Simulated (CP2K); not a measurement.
**A workflow on C2H5Al (SMILES C=[CH][AlH2])**

Wanted: energy and gradient (HSE03/DZVP-MOLOPT-SCAN-GTH), then energy and gradient, then energy and gradient, then energy and forces, then energy and gradient, then energy and forces of C2H5Al. 

The results are computed with CP2K 2026.2.

## (1) The structure to begin with

C2H5Al: 8 atoms, total charge 0, spin state singlet. As SMILES, `C=[CH][AlH2]`. 

Bond lengths: C1–C2 1.337 Å, C2–Al3 1.938 Å, C1–H4 1.089 Å, C1–H5 1.089 Å, C2–H6 1.090 Å, Al3–H7 1.588 Å, Al3–H8 1.588 Å. Angles: C1–C2–Al3 119.6°, C1–C2–H6 116.7°, Al3–C2–H6 123.7°, C2–C1–H4 121.7°, C2–C1–H5 123.0°, C2–Al3–H7 122.1°, C2–Al3–H8 116.8°, H4–C1–H5 115.3°, H7–Al3–H8 121.2°.

## (2) Energy and forces at HSE03/DZVP-MOLOPT-SCAN-GTH (core potential, admm type ADMMS, ngrids 4) (run 1)

Input file job.inp:

```
&GLOBAL
  PROJECT_NAME job
  RUN_TYPE ENERGY_FORCE
  PRINT_LEVEL MEDIUM
&END GLOBAL

&FORCE_EVAL
  METHOD Quickstep
  &DFT
    BASIS_SET_FILE_NAME BASIS_MOLOPT_UZH
    BASIS_SET_FILE_NAME BASIS_ADMM
    POTENTIAL_FILE_NAME POTENTIAL_UZH
    ! Quickstep
    &QS
      METHOD GPW
      EPS_DEFAULT 1.0E-10
    &END QS
    ! real-space grids
    &MGRID
      CUTOFF 230
      REL_CUTOFF 60
      NGRIDS 4
    &END MGRID
    ! isolated system
    &POISSON
      PERIODIC NONE
      POISSON_SOLVER MULTIPOLE
    &END POISSON
    ! SCF settings
    &SCF
      SCF_GUESS ATOMIC
      EPS_SCF 1.0E-07
      MAX_SCF 40
      &OT
        MINIMIZER DIIS
        PRECONDITIONER FULL_SINGLE_INVERSE
      &END OT
      &OUTER_SCF
        EPS_SCF 1.0E-07
        MAX_SCF 5
      &END OUTER_SCF
    &END SCF
    &XC
      &XC_FUNCTIONAL
        &HYB_GGA_XC_HSE03
        &END HYB_GGA_XC_HSE03
      &END XC_FUNCTIONAL
      &HF
        FRACTION 0.25
        &SCREENING
          EPS_SCHWARZ 1.0E-09
        &END SCREENING
        &INTERACTION_POTENTIAL
          POTENTIAL_TYPE SHORTRANGE
          OMEGA 0.106066
        &END INTERACTION_POTENTIAL
        &MEMORY
          MAX_MEMORY 1750
        &END MEMORY
      &END HF
    &END XC
    &AUXILIARY_DENSITY_MATRIX_METHOD
      ADMM_TYPE ADMMS
      EXCH_CORRECTION_FUNC NONE
    &END AUXILIARY_DENSITY_MATRIX_METHOD
    &PRINT
      &MOMENTS
        PERIODIC F
        REFERENCE COM
        MAX_MOMENT 1
      &END MOMENTS
      &MO_CUBES
        NLUMO 1
        NHOMO -1
        WRITE_CUBE F
      &END MO_CUBES
      &HIRSHFELD OFF
      &END HIRSHFELD
    &END PRINT
  &END DFT
  &SUBSYS
    ! box in angstrom
    &CELL
      ABC 10.4 10.5 7.9
      PERIODIC NONE
    &END CELL
    &COORD
      C     -1.029886     0.829197    -0.356995
      C      0.199014     0.650997     0.138105
      Al     0.930814    -1.139303     0.262005
      H     -1.636886    -0.008603    -0.695495
      H     -1.494986     1.809297    -0.451895
      H      0.735614     1.546097     0.452705
      H      2.384000    -1.417900     0.837700
      H      0.004414    -2.327003    -0.241895
    &END COORD
    &TOPOLOGY
      &CENTER_COORDINATES
      &END CENTER_COORDINATES
    &END TOPOLOGY
    &KIND C
      BASIS_SET ORB DZVP-MOLOPT-SCAN-GTH-q4
      BASIS_SET AUX_FIT cpFIT3
      POTENTIAL GTH-SCAN-q4
    &END KIND
    &KIND Al
      BASIS_SET ORB DZVP-MOLOPT-SCAN-GTH-q3
      BASIS_SET AUX_FIT cpFIT3
      POTENTIAL GTH-SCAN-q3
    &END KIND
    &KIND H
      BASIS_SET ORB DZVP-MOLOPT-SCAN-GTH-q1
      BASIS_SET AUX_FIT cpFIT3
      POTENTIAL GTH-SCAN-q1
    &END KIND
  &END SUBSYS
  &PRINT
    &FORCES ON
    &END FORCES
  &END PRINT
&END FORCE_EVAL
```

On the command line:

```
OMP_NUM_THREADS=2 cp2k.psmp -i job.inp > job.out 2>&1
```

Standard output:

```text
CP2K| version string:                                       CP2K version 2026.2
[...]
 GLOBAL| Method name                                                        CP2K
[...]
 GLOBAL| Run type                                                   ENERGY_FORCE
[...]
 DFT| Spin restricted Kohn-Sham (RKS) calculation                            RKS
 DFT| Multiplicity                                                             1
[...]
 DFT| Charge                                                                   0
[...]
 FUNCTIONAL| HYB_GGA_XC_HSE03:
[...]
 QS| Method:                                                                 GPW
[...]
 QS| Density cutoff [a.u.]:                                                115.0
[...]
 QS| Relative density cutoff [a.u.]:                                        30.0
[...]
                             - Atoms:                                          8
[...]
                             - Spherical basis functions:                     64
[...]
 Number of electrons:                                                         16
[...]
     1 OT DIIS     0.80E-01    1.0     0.16055582       -15.7685362325 -1.58E+01
[...]
    25 OT DIIS     0.80E-01    0.6     0.00000008       -16.4928492251 -9.63E-13
  *** SCF run converged in    25 steps ***
[...]
  Overlap energy of the core charge distribution:               0.00000140871473
  Self energy of the core charge distribution:                -39.61749316084634
  Core Hamiltonian energy:                                     11.89823230017153
  Hartree energy:                                              17.36840669146478
  Exchange-correlation energy:                                 -5.00375873074315
  Hartree-Fock Exchange energy:                                -1.13823773388784
  Total energy:                                               -16.49284922512629
[...]
  Dipole moment [Debye]
    X= -0.3711147E+00 Y=  0.5795982E+00 Z= -0.9229083E-01  Total=      0.6943902
[...]
 HOMO - LUMO gap [eV] :    5.726360
[...]
 ENERGY| Total FORCE_EVAL ( QS ) energy [hartree]            -16.492849225126449
[...]
```

Run time: 17 s. Hardware: 2 threads of Arm Neoverse V2, shared host; peak memory 0.6 GiB.

## (3) Energy and gradient at HSE03/DZVP-MOLOPT-SCAN-GTH (core potential, admm type ADMMS, ngrids 4) (run 2)

Edit job.inp of step 2 so:

```diff
@@ -1,7 +1 @@
-&GLOBAL
-  PROJECT_NAME job
-  RUN_TYPE ENERGY_FORCE
-  PRINT_LEVEL MEDIUM
-&END GLOBAL
-
 &FORCE_EVAL
@@ -12,3 +6,2 @@
     POTENTIAL_FILE_NAME POTENTIAL_UZH
-    ! Quickstep
     &QS
@@ -17,3 +10,2 @@
     &END QS
-    ! real-space grids
     &MGRID
@@ -28,3 +20,3 @@
     &END POISSON
-    ! SCF settings
+    ! self-consistent field
     &SCF
@@ -47,2 +39,3 @@
       &END XC_FUNCTIONAL
+      ! exact exchange
       &HF
@@ -81,5 +74,5 @@
   &SUBSYS
-    ! box in angstrom
+    ! vacuum box
     &CELL
-      ABC 10.4 10.5 7.9
+      ABC 10.8 10.5 8.1
       PERIODIC NONE
@@ -87,10 +80,10 @@
     &COORD
-      C     -1.029886     0.829197    -0.356995
-      C      0.199014     0.650997     0.138105
-      Al     0.930814    -1.139303     0.262005
-      H     -1.636886    -0.008603    -0.695495
-      H     -1.494986     1.809297    -0.451895
-      H      0.735614     1.546097     0.452705
+      C     -1.393160     0.898842    -0.500909
+      C     -0.164260     0.720642    -0.005809
+      Al     0.567540    -1.069658     0.118091
+      H     -2.000160     0.061042    -0.839409
+      H     -1.858260     1.878942    -0.595809
+      H      0.372340     1.615742     0.308791
       H      2.384000    -1.417900     0.837700
-      H      0.004414    -2.327003    -0.241895
+      H     -0.358860    -2.257358    -0.385809
     &END COORD
@@ -116,2 +109,3 @@
   &END SUBSYS
+  ! extra output
   &PRINT
@@ -121 +115,6 @@
 &END FORCE_EVAL
+&GLOBAL
+  PROJECT_NAME job
+  RUN_TYPE ENERGY_FORCE
+  PRINT_LEVEL MEDIUM
+&END GLOBAL
```

On the command line:

```
OMP_NUM_THREADS=2 cp2k.psmp -i job.inp -o job.out
```

Standard output:

```text
CP2K| version string:                                       CP2K version 2026.2
[...]
 GLOBAL| Method name                                                        CP2K
[...]
 GLOBAL| Run type                                                   ENERGY_FORCE
[...]
 DFT| Spin restricted Kohn-Sham (RKS) calculation                            RKS
 DFT| Multiplicity                                                             1
[...]
 DFT| Charge                                                                   0
[...]
 FUNCTIONAL| HYB_GGA_XC_HSE03:
[...]
 QS| Method:                                                                 GPW
[...]
 QS| Density cutoff [a.u.]:                                                115.0
[...]
 QS| Relative density cutoff [a.u.]:                                        30.0
[...]
                             - Atoms:                                          8
[...]
                             - Spherical basis functions:                     64
[...]
 Number of electrons:                                                         16
[...]
     1 OT DIIS     0.80E-01    1.0     0.17544684       -15.6471053993 -1.56E+01
[...]
    31 OT DIIS     0.80E-01    0.6     0.00000007       -16.4650770443 -3.91E-13
  *** SCF run converged in    31 steps ***
[...]
  Overlap energy of the core charge distribution:               0.00000140757858
  Self energy of the core charge distribution:                -39.61749316084634
  Core Hamiltonian energy:                                     11.77130008945051
  Hartree energy:                                              17.46412165747602
  Exchange-correlation energy:                                 -4.96052188211713
  Hartree-Fock Exchange energy:                                -1.12248515586146
  Total energy:                                               -16.46507704431982
[...]
  Dipole moment [Debye]
    X= -0.8844075E+00 Y=  0.7477229E+00 Z= -0.2951036E+00  Total=      1.1951370
[...]
 HOMO - LUMO gap [eV] :    5.129705
[...]
 ENERGY| Total FORCE_EVAL ( QS ) energy [hartree]            -16.465077044320072
[...]
```

Wall time 22 s (2 threads of Arm Neoverse V2, shared host); peak memory 0.61 GiB.

## (4) Energy and gradient at HSE03/DZVP-MOLOPT-SCAN-GTH (core potential, admm type ADMMS, ngrids 4) (run 3)

Input file mol.inp:

```
&GLOBAL
    PROJECT_NAME mol
    RUN_TYPE ENERGY_FORCE
    PRINT_LEVEL MEDIUM
&END GLOBAL

&FORCE_EVAL
    METHOD QUICKSTEP
    &DFT
        BASIS_SET_FILE_NAME BASIS_MOLOPT_UZH
        BASIS_SET_FILE_NAME BASIS_ADMM
        POTENTIAL_FILE_NAME POTENTIAL_UZH
        &QS
            METHOD GPW
            EPS_DEFAULT 1.0E-10
        &END QS
        &MGRID
            CUTOFF 230
            REL_CUTOFF 60
            NGRIDS 4
        &END MGRID
        &POISSON
            PERIODIC NONE
            POISSON_SOLVER MULTIPOLE
        &END POISSON
        &SCF
            SCF_GUESS ATOMIC
            EPS_SCF 1.0E-07
            MAX_SCF 40
            &OT
                MINIMIZER DIIS
                PRECONDITIONER FULL_SINGLE_INVERSE
            &END OT
            &OUTER_SCF
                EPS_SCF 1.0E-07
                MAX_SCF 5
            &END OUTER_SCF
        &END SCF
        &XC
            &XC_FUNCTIONAL
                &HYB_GGA_XC_HSE03
                &END HYB_GGA_XC_HSE03
            &END XC_FUNCTIONAL
            &HF
                FRACTION 0.25
                &SCREENING
                    EPS_SCHWARZ 1.0E-09
                &END SCREENING
                &INTERACTION_POTENTIAL
                    POTENTIAL_TYPE SHORTRANGE
                    OMEGA 0.106066
                &END INTERACTION_POTENTIAL
                &MEMORY
                    MAX_MEMORY 1750
                &END MEMORY
            &END HF
        &END XC
        &AUXILIARY_DENSITY_MATRIX_METHOD
            ADMM_TYPE ADMMS
            EXCH_CORRECTION_FUNC NONE
        &END AUXILIARY_DENSITY_MATRIX_METHOD
        &PRINT
            &MOMENTS
                PERIODIC F
                REFERENCE COM
                MAX_MOMENT 1
            &END MOMENTS
            &MO_CUBES
                NLUMO 1
                NHOMO -1
                WRITE_CUBE F
            &END MO_CUBES
            &HIRSHFELD OFF
            &END HIRSHFELD
        &END PRINT
    &END DFT
    &SUBSYS
        &CELL
            ABC 11.1 10.5 8.2
            PERIODIC NONE
        &END CELL
        &COORD
            C     -1.756525     0.968505    -0.644860
            C     -0.527625     0.790305    -0.149760
            Al     0.204175    -0.999995    -0.025860
            H     -2.363525     0.130705    -0.983360
            H     -2.221625     1.948605    -0.739760
            H      0.008975     1.685405     0.164840
            H      2.384000    -1.417900     0.837700
            H     -0.722225    -2.187695    -0.529760
        &END COORD
        &TOPOLOGY
            &CENTER_COORDINATES
            &END CENTER_COORDINATES
        &END TOPOLOGY
        &KIND C
            BASIS_SET ORB DZVP-MOLOPT-SCAN-GTH-q4
            BASIS_SET AUX_FIT cpFIT3
            POTENTIAL GTH-SCAN-q4
        &END KIND
        &KIND Al
            BASIS_SET ORB DZVP-MOLOPT-SCAN-GTH-q3
            BASIS_SET AUX_FIT cpFIT3
            POTENTIAL GTH-SCAN-q3
        &END KIND
        &KIND H
            BASIS_SET ORB DZVP-MOLOPT-SCAN-GTH-q1
            BASIS_SET AUX_FIT cpFIT3
            POTENTIAL GTH-SCAN-q1
        &END KIND
    &END SUBSYS
    &PRINT
        &FORCES ON
        &END FORCES
    &END PRINT
&END FORCE_EVAL
```

On the command line:

```
OMP_NUM_THREADS=2 cp2k.psmp -i mol.inp > mol.out 2>&1
```

Standard output:

```text
CP2K| version string:                                       CP2K version 2026.2
[...]
 GLOBAL| Method name                                                        CP2K
[...]
 GLOBAL| Run type                                                   ENERGY_FORCE
[...]
 DFT| Spin restricted Kohn-Sham (RKS) calculation                            RKS
 DFT| Multiplicity                                                             1
[...]
 DFT| Charge                                                                   0
[...]
 FUNCTIONAL| HYB_GGA_XC_HSE03:
[...]
 QS| Method:                                                                 GPW
[...]
 QS| Density cutoff [a.u.]:                                                115.0
[...]
 QS| Relative density cutoff [a.u.]:                                        30.0
[...]
                             - Atoms:                                          8
[...]
                             - Spherical basis functions:                     64
[...]
 Number of electrons:                                                         16
[...]
     1 OT DIIS     0.80E-01    1.0     0.18616401       -15.5341938338 -1.55E+01
[...]
    36 OT DIIS     0.80E-01    0.7     0.00000007       -16.4202977936 -4.90E-13
  *** SCF run converged in    36 steps ***
[...]
  Overlap energy of the core charge distribution:               0.00000140757855
  Self energy of the core charge distribution:                -39.61749316084634
  Core Hamiltonian energy:                                     11.72547709461472
  Hartree energy:                                              17.51460325880211
  Exchange-correlation energy:                                 -4.93241908570579
  Hartree-Fock Exchange energy:                                -1.11046730803190
  Total energy:                                               -16.42029779358865
[...]
  Dipole moment [Debye]
    X= -0.1301846E+01 Y=  0.8959360E+00 Z= -0.4597652E+00  Total=      1.6458699
[...]
 HOMO - LUMO gap [eV] :    4.252330
[...]
 ENERGY| Total FORCE_EVAL ( QS ) energy [hartree]            -16.420297793589000
[...]
```

It took 27 s on 2 threads of Arm Neoverse V2, shared host; peak memory 0.64 GiB.

## (5) Energy and gradient at HSE03/DZVP-MOLOPT-SCAN-GTH (core potential, admm type ADMMS, ngrids 4) (run 4)

Input file calc.inp:

```
&global
    project calc
    run_type ENERGY_FORCE
    print_level MEDIUM
&end

&force_eval
    method Quickstep
    &dft
        basis_set_file_name BASIS_MOLOPT_UZH
        basis_set_file_name BASIS_ADMM
        potential_file_name POTENTIAL_UZH
        &qs
            method GPW
            eps_default 1.0E-10
        &end
        &mgrid
            cutoff 230
            rel_cutoff 60
            ngrids 4
        &end
        &poisson
            periodic NONE
            poisson_solver MULTIPOLE
        &end
        &scf
            scf_guess ATOMIC
            eps_scf 1.0E-07
            max_scf 40
            &ot
                minimizer DIIS
                preconditioner FULL_SINGLE_INVERSE
            &end
            &outer_scf
                eps_scf 1.0E-07
                max_scf 5
            &end
        &end
        &xc
            &xc_functional
                &hyb_gga_xc_hse03
                &end
            &end
            &hf
                fraction 0.25
                &screening
                    eps_schwarz 1.0E-09
                &end
                &interaction_potential
                    potential_type SHORTRANGE
                    omega 0.106066
                &end
                &memory
                    max_memory 1750
                &end
            &end
        &end
        &auxiliary_density_matrix_method
            admm_type ADMMS
            exch_correction_func NONE
        &end
        &print
            &moments
                periodic F
                reference COM
                max_moment 1
            &end
            &mo_cubes
                nlumo 1
                nhomo -1
                write_cube F
            &end
            &hirshfeld OFF
            &end
        &end
    &end
    &subsys
        &cell
            abc 11.5 10.5 8.4
            periodic NONE
        &end
        &coord
            C     -2.119799     1.038150    -0.788775
            C     -0.890899     0.859950    -0.293675
            Al    -0.159099    -0.930350    -0.169775
            H     -2.726799     0.200350    -1.127275
            H     -2.584899     2.018250    -0.883675
            H     -0.354299     1.755050     0.020925
            H      2.384000    -1.417900     0.837700
            H     -1.085499    -2.118050    -0.673675
        &end
        &topology
            &center_coordinates
            &end
        &end
        &kind C
            basis_set ORB DZVP-MOLOPT-SCAN-GTH-q4
            basis_set AUX_FIT cpFIT3
            potential GTH-SCAN-q4
        &end
        &kind Al
            basis_set ORB DZVP-MOLOPT-SCAN-GTH-q3
            basis_set AUX_FIT cpFIT3
            potential GTH-SCAN-q3
        &end
        &kind H
            basis_set ORB DZVP-MOLOPT-SCAN-GTH-q1
            basis_set AUX_FIT cpFIT3
            potential GTH-SCAN-q1
        &end
    &end
    &print
        &forces ON
        &end
    &end
&end
```

On the command line:

```
OMP_NUM_THREADS=2 cp2k.psmp -i calc.inp -o calc.out
```

Standard output:

```text
CP2K| version string:                                       CP2K version 2026.2
[...]
 GLOBAL| Method name                                                        CP2K
[...]
 GLOBAL| Run type                                                   ENERGY_FORCE
[...]
 DFT| Spin restricted Kohn-Sham (RKS) calculation                            RKS
 DFT| Multiplicity                                                             1
[...]
 DFT| Charge                                                                   0
[...]
 FUNCTIONAL| HYB_GGA_XC_HSE03:
[...]
 QS| Method:                                                                 GPW
[...]
 QS| Density cutoff [a.u.]:                                                115.0
[...]
 QS| Relative density cutoff [a.u.]:                                        30.0
[...]
                             - Atoms:                                          8
[...]
                             - Spherical basis functions:                     64
[...]
 Number of electrons:                                                         16
[...]
     1 OT DIIS     0.80E-01    1.0     0.19081766       -15.4603083807 -1.55E+01
[...]
    35 OT DIIS     0.80E-01    0.8     0.00000006       -16.3772906418 -3.41E-13
  *** SCF run converged in    35 steps ***
[...]
  Overlap energy of the core charge distribution:               0.00000140757855
  Self energy of the core charge distribution:                -39.61749316084634
  Core Hamiltonian energy:                                     11.72725373405259
  Hartree energy:                                              17.53140766596880
  Exchange-correlation energy:                                 -4.91650485491394
  Hartree-Fock Exchange energy:                                -1.10195543364465
  Total energy:                                               -16.37729064180499
[...]
  Dipole moment [Debye]
    X= -0.1559345E+01 Y=  0.9961664E+00 Z= -0.5610688E+00  Total=      1.9335722
[...]
 HOMO - LUMO gap [eV] :    3.509149
[...]
 ENERGY| Total FORCE_EVAL ( QS ) energy [hartree]            -16.377290641805203
[...]
```

It took 28 s on 2 threads of Arm Neoverse V2, shared host; peak memory 0.66 GiB.

(Part 1 of 2 ends here.)
